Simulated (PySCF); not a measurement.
Gas-phase acidity of imidazole

System: imidazole, `c1c[nH]cn1` (C3H4N2). Numbering: `[cH:1]1[cH:2][nH:3][cH:4][n:5]1` These are map numbers, not IUPAC locants.

Energies: ωB97X-D3(BJ)/ma-def2-TZVP (PySCF, density fitting, integration grid level 2) on PBE0-D3(BJ)/ma-def2-SVP structures. ωB97X-D3(BJ) is ωB97X-V with D3(BJ) in place of VV10. Zero-point and thermal terms (298.15 K, 1 bar) come from unscaled PBE0-D3(BJ)/ma-def2-SVP harmonic frequencies, with soft modes damped to free rotors in the entropy.

| site | product | ΔH(acid) / eV | ΔG(acid) / eV | gas share |
| --- | --- | --- | --- | --- |
| N3 (pyrrole-type nitrogen) | `c1c[n-]cn1` | 15.28 | 14.97 | > 99.9 % |
| C2 (aromatic carbon) | `[c-]1cnc[nH]1` | 16.98 | 16.64 | < 0.1 % |
| C4 (aromatic carbon) | `[c-]1ncc[nH]1` | 17.05 | 16.71 | < 0.1 % |
| C1 (aromatic carbon) | `[c-]1c[nH]cn1` | 17.73 | 17.39 | < 0.1 % |

ΔH and ΔG refer to AH → A⁻ + H⁺ in the gas phase. Shares are Boltzmann weights among the listed products; an error of 10 kJ/mol changes a ratio about 56-fold. Sites whose products fell apart, merged with another or lost in a GFN2-xTB screen aren't listed.

Among these, N3 (pyrrole-type nitrogen) wins by 1.67 eV in gas-phase free energy over C2.

Vertical detachment energies of the anions: `[c-]1c[nH]cn1` 1.42 eV.

Measured values (NIST Chemistry WebBook, evaluated or the median of agreeing entries): deprotonation enthalpy (ΔH) 1464 kJ/mol (computed 1475, difference 10); gas-phase acidity (ΔG) 1434 kJ/mol (computed 1445, difference 11). These are compared with the most favourable site that keeps the skeleton.

Note: the order of C2 and C4 is undecided: the gaps lie inside the method's error (some 10 kJ/mol, one structure a species).

Structures, frequencies and single points took 11 min of wall time on 1 thread of Intel Xeon Platinum 8259CL @ 2.50GHz (shared host), launched as `OMP_NUM_THREADS=1 python redox_run.py task.json out`.

Differences come from unrounded values, so a last digit can differ from that of the printed terms.
